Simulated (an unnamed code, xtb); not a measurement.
# Loss of NH3: C3H9N → C3H6 + NH3

Species: C3H9N (isopropylamine) `CC(C)N`, singlet; C3H6 (propene) `C=CC`, singlet; NH3 `N`, singlet. This is a balance of energies; it says nothing on the path, which may need atoms to shift.

Shapes, held fixed at every level: PBE0-D4/def2-TZVP. Flexible molecules stand in one conformer, not always the lowest. Programs: unnamed code, xtb 6.7.1, xtb 6.7.1 later snapshot. The zero-point and thermal change to 298 K, harmonic and unscaled (PBE0-D4/def2-TZVP), is -11.5 kJ/mol.

Problem. Estimate the reaction enthalpy at 298 K.

Solution. From tabulated heats of formation (Active Thermochemical Tables, CRC Handbook of Chemistry and Physics), ΔH(298 K) = +58.5 kJ/mol. Nearest: CCSD(T)/CBS estimate (+2.5); farthest: GFN2-xTB (+67.2). 4 of 8 levels lie within 10 kJ/mol. The CBS estimate extrapolates MP2 from def2-TZVPP and def2-QZVPP and adds CCSD(T) − MP2 in the triple-zeta set, cores frozen. Core time is wall time times threads, on shared x86 and Arm servers, and rough.

```tsv
level	kind	ΔH (kJ/mol)	computed − measured	core time (all species)
GFN2-xTB	semi-empirical	+125.7	+67.2	–
HF/def2-TZVPP	Hartree–Fock	+40.6	-17.9	–
SPW92/def2-TZVPP	LDA	+103.1	+44.6	6.1 s
PBE-D4/def2-TZVPP	GGA	+65.1	+6.6	12 s
B3LYP-D4/def2-TZVPP	global hybrid	+53.4	-5.1	18 s
PBE0-D4/def2-TZVPP	global hybrid	+75.2	+16.7	12 s
CCSD/def2-TZVPP	coupled cluster or CI	+61.1	+2.6	–
CCSD(T)/CBS estimate	coupled cluster or CI	+61.0	+2.5	8.8 min
```

Timing: on 1 to 4 threads of various AMD EPYC and Arm Neoverse processors (where recorded). Some hosts were shared with other jobs. The unnamed code was a development build.
